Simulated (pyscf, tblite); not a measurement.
Ag• (SMILES [Ag]) + SiH₄ (SMILES [SiH4]) -> H₃Si–Ag (SMILES [SiH3][Ag]) + H• (SMILES [H]): energy along the mass-weighted descent from the GFN2-xTB with spin polarisation saddle (tblite), relative to the relaxed reactant side, a complex of the molecules.

(s (amu^1/2 bohr), E (kcal/mol)): (-5.32, 1.3); (-5.19, 1.4); (-5.02, 1.5); (-4.88, 1.5); (-4.73, 1.6); (-4.53, 1.7); (-4.38, 1.8); (-4.18, 1.9); (-4.00, 2.0); (-3.77, 2.1); (-3.56, 2.3); (-3.34, 2.4); (-3.03, 2.6); (-2.64, 3.0); (-1.68, 7.1); (-0.840, 14.8); (0.120, 17.9); (0.960, 17.1); (1.92, 16.2); (2.76, 15.7); (3.54, 15.3)

Problem. The GFN2-xTB with spin polarisation barrier from the reactant side is 75.1 kJ/mol. What does ωB97X-D3(BJ) (PySCF) give from its own reactant-side minimum, in def2-SVP and in def2-TZVP?

Solution. 178.5 kJ/mol in the double-zeta basis after reoptimising the saddle, and 178.5 kJ/mol in the triple-zeta single point, so the tight-binding barrier lies 103.3 kJ/mol under the latter. The imaginary mode goes from 608i to 564i cm⁻¹.
